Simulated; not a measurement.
**Y3Ga: from a trial structure to a relaxed crystal**

The calculation used DFT PBE, scalar-relativistic, plane waves, PAW. Cutoff 420 eV, Γ-centred k mesh, Gaussian smearing, no spin polarisation in the final step.

The start puts Y3Ga on the BiF3 (D0_3) structure type (Fm-3m, No. 225), with Ga in place of Bi, Y in place of F, at a guessed volume.

```xyz
4
Lattice="0.0000 3.8617 3.8617 3.8617 0.0000 3.8617 3.8617 3.8617 0.0000" Properties=species:S:1:pos:R:3 pbc="T T T"
Y     3.8617    3.8617    3.8617
Y     1.9309    1.9309    1.9309
Y     5.7926    5.7926    5.7926
Ga    0.0000    0.0000    0.0000
```

Cell and atoms relax at zero pressure; the relaxation can't lower the symmetry of the start.

The zero of energy is the elements' standard structures at the same level; no fitted shifts are applied.

Task: Which crystal results?

Result: It keeps Fm-3m (No. 225). The result has the BiF3 (D0_3) structure. Conventional cell: a = 7.562 Å. Y on Wyckoff site b (1 atom of the primitive cell) has 8 Y at 3.27 Å and 6 Ga at 3.78 Å; Y on Wyckoff site c (2 atoms of the primitive cell) is coordinated by 4 Ga at 3.27 Å, 4 Y at 3.27 Å and 6 Y at 3.78 Å; Ga is coordinated by 8 Y at 3.27 Å and 6 Y at 3.78 Å.

Space group Fm-3m (No. 225). a = 7.562 Å, b = 7.562 Å, c = 7.562 Å, α = 90.00°, β = 90.00°, γ = 90.00°
| atom | site | symmetry | x | y | z |
| --- | --- | --- | --- | --- | --- |
| Y | 4b | m-3m | 0.5000 | 0.0000 | 0.0000 |
| Y | 8c | -43m | 0.2500 | 0.7500 | 0.7500 |
| Ga | 4a | m-3m | 0.0000 | 0.0000 | 0.0000 |

Task: What are its volume, energy, density and gap?

Result: The volume per atom is 27.02 Å³, the density is 5.17 g/cm³ and the energy over the elements is -0.06 eV/atom. The gap on the 10×10×10 mesh is 0 eV (a metal).

The final run used a 10×10×10 mesh on its 4-atom cell and 0.10 eV smearing. The k mesh leaves about 4 meV/atom of noise in metals. Symmetry constrained the relaxation, so the result can be a saddle point. The steps took of the order of 40 core-seconds in all.

Cost: 3 runs of about 0.65 core-minutes in all, on Arm Neoverse V2 (shared hosts).